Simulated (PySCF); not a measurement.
Bonds broken one at a time in the series CF3-X. Gas-phase values, no solvent. One relaxed conformer stands for each flexible species; it need not be the lowest. Strings in code marks are SMILES.

Level of theory: PySCF 2.14.0 with PBE-D3(BJ)/def2-TZVP // B3LYP-D3(BJ)/def2-TZVP. 

```
species                             dipole moment (D)  highest occupied spin orbital (eV)
----------------------------------  -----------------  ----------------------------------
radical fragment (`C[C](F)F`)                    1.88                               -4.78
whole molecule (`FC(F)(F)F`)                     0.00                                   –
whole molecule (`FC(F)(F)Cl`)                    0.27                                   –
whole molecule (`FC(F)(F)Br`)              (withheld)                                   –
whole molecule (`[SiH3]C(F)(F)F`)                2.00                                   –
radical fragment (`F[C](F)[SiH3]`)         (withheld)                               -4.70
radical fragment (`F[C]([GeH3])F`)         (withheld)                               -4.71
radical fragment (`[GeH3]`)                      0.05                               -5.24
```

Question: What belongs in the gaps?

Answer: 
- whole molecule (`FC(F)(F)Br`), dipole moment (D): 0.25
- radical fragment (`F[C](F)[SiH3]`), dipole moment (D): 1.26
- radical fragment (`F[C]([GeH3])F`), dipole moment (D): 1.50
